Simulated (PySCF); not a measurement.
Work out the structure from these simulated measurements.

Formula: C3H6O3.

* UV, first state: lowest singlet excitation: 7.16 eV (173 nm, f = 0.000) [TDDFT PBE0/def2-SVPD]
* Rotational structure: rotational constants A, B, C: 10.616, 2.370, 1.986 GHz [GFN2-xTB]
* XPS: C1s 292.8 (×2), C1s 295.8, O1s 537.9, O1s 539.7 (×2) eV [ΔSCF SCAN, pcX-2 on the ionised atom, pcseg-1 elsewhere, spin-free X2C]
* Dipole: 0.39 D [PBE0/def2-SVPD]
* Polarisability: 49.2 au [PBE0/def2-SVPD]
* Triplet: lowest triplet excitation (Tamm–Dancoff): 6.67 eV [TDA PBE0/def2-SVPD]

Gas-phase values; electronic properties from PySCF, density fitting. Levels stand in brackets. Isolated species at its GFN2-xTB geometry (one conformer only).

Task: Give a SMILES that accounts for the data.

Result: Numbering: `[CH3:1][O:2][C:3](=[O:4])[O:5][CH3:6]`. Its formula, C3H6O3, gives 1 degree of unsaturation: 0 rings and 1 π bond in the structure found. The core levels belong to: C1s 292.8 eV, methoxy carbon [C1/C6]; C1s 295.8 eV, carbonate carbon [C3]; O1s 537.9 eV, carbonate carbonyl oxygen [O4]; O1s 539.7 eV, oxygen singly bound to a carbonyl carbon [O2/O5]. The optimised geometry has point group C2v and is an asymmetric top. Structure: `COC(=O)OC` (dimethyl carbonate). Computed isomers that give other values at the same levels: `C1OCOCO1` (core binding energies: C1s 294.0 (×3), O1s 539.0 (×3) eV); `COCC(=O)O` (rotational constant A: 7.772 GHz; this holds for the one conformer computed). The assignments are read from this structure; whether some other isomer fits the data as well wasn't checked.

The values belong to the conformer `[CH3:1][O:2][C:3](=[O:4])[O:5][CH3:6]`: C1–O2–C3–O4 0°, O2–C3–O5–C6 180°.

Timing: 4 timed runs behind this (inputs of 12 atoms) took 18 to 38 s of wall time each, on one thread (processor not recorded). For example: TDDFT PBE0/def2-SVPD, 37 s.
